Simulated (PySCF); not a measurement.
Molecule: methyl acetate (COC(C)=O, C3H6O2).

Atom-mapped SMILES (the numbers label the heavy atoms): `[CH3:1][O:2][C:3]([CH3:4])=[O:5]` (H(Xn): hydrogen on atom n).

Geometry PBE0-D3(BJ)/def2-SVP throughout; GIAO in PySCF 2.14, gas phase, one conformer, non-relativistic; equivalent atoms averaged; functional PBE0.

Problem. How do the shifts δ (against TMS, H2O at the same level) depend on the basis set? (ppm; last column core-seconds on shared hosts with different chips, so compare them loosely)

Solution. 
```csv
basis set,functions,C3,C1,C4,O5,O2,H(C1),H(C4),core-s
STO-3G,31,113.9,47.6,21.1,413.1,98.8,2.65,1.87,2.3
6-31G,57,165.1,49.0,22.1,430.1,163.3,3.76,2.11,4.2
pcSseg-0,57,185.3,54.4,25.5,501.7,184.8,3.93,2.31,3
6-31G*,82,158.8,49.2,19.9,399.2,153.2,3.47,1.77,5.6
def2-SVP,100,164.3,48.7,18.9,428.0,171.9,3.33,1.72,7.1
cc-pVDZ,100,164.9,49.0,20.1,428.6,174.4,3.41,1.72,5.9
pcSseg-1,115,174.6,51.9,21.5,457.2,188.2,3.55,1.95,7.3
aug-cc-pVDZ,169,168.9,48.8,19.8,405.2,171.1,3.62,1.98,13
"6-311+G(2d,p)",171,173.2,50.7,20.2,425.4,180.0,3.51,1.91,19
def2-TZVP,191,174.8,51.7,20.8,436.7,184.9,3.46,1.88,22
cc-pVTZ,234,173.6,51.2,20.4,438.6,183.6,3.48,1.89,20
IGLO-III,235,177.8,52.6,21.1,437.1,184.1,3.53,1.94,21
pcSseg-2,264,179.5,53.2,21.5,440.7,184.8,3.51,1.93,25
```

Problem. Which nucleus moves most, in ppm?

Solution. O5 (ester carbonyl oxygen): from 399.2 ppm with 6-31G* to 501.7 ppm with pcSseg-0. The smallest spread is 0.59 ppm, at H(C4). Proton shifts span only some 12 ppm, so a few tenths of a ppm matter as much there as several ppm in carbon.

Problem. Taking the largest basis, pcSseg-2 (264 functions), as the yardstick, rank the others by their worst heavy-atom deviation.

Solution. IGLO-III 3.6 ppm (235 functions), def2-TZVP 4.7 ppm (191 functions), cc-pVTZ 5.9 ppm (234 functions), cc-pVDZ 14.6 ppm (100 functions), def2-SVP 15.2 ppm (100 functions), 6-311+G(2d,p) 15.3 ppm (171 functions), pcSseg-1 16.5 ppm (115 functions), 6-31G 21.5 ppm (57 functions), aug-cc-pVDZ 35.5 ppm (169 functions), 6-31G* 41.5 ppm (82 functions), pcSseg-0 61.0 ppm (57 functions), STO-3G 85.9 ppm (31 functions).

A small basis that lands close on one nucleus may do so by chance; judge by the trend and by all nuclei.

Hardware used for the timed runs behind this: one thread of Arm Neoverse V1 or Intel Xeon Platinum 8488C (where recorded). Some machines were shared with other jobs.
